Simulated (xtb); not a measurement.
C2H3O, doublet, geometry from GFN2-xTB. Base run: GFN2-xTB (xtb).

The xtb input:
```
$ xtb mol.xyz --gfn 2 --chrg 0 --uhf 1 --json

# file mol.xyz
6

C     -0.98280623    -0.64031730     0.00918186
C      0.00892753     0.45680593     0.00356209
H     -0.51469410    -1.62955370    -0.00565307
H     -1.60234727    -0.53869636     0.89822118
H     -1.62802750    -0.52448715    -0.85962290
O      1.19854263     0.47422569    -0.01367611
```

Each row names what was changed in the base input (with any setting that the change needs).

```tsv
change	ΔE vs base (eV)	SCF cycles	dipole (D)
base	0.00	11	2.84
charge = -1; multiplicity = 1	-3.74	10	-
charge = 0; multiplicity = 4	6.74	10	3.71
charge = 1; multiplicity = 1	12.67	11	-
charge = 0; multiplicity = 6	24.07	12	2.30
charge = 1; multiplicity = 3	16.90	11	-
charge = 2; multiplicity = 2	37.17	13	-
```

All states are at the same geometry, so the differences are vertical. In GFN-xTB differences between charges lack an empirical shift and aren't ionisation energies, and spin states lack spin polarisation.
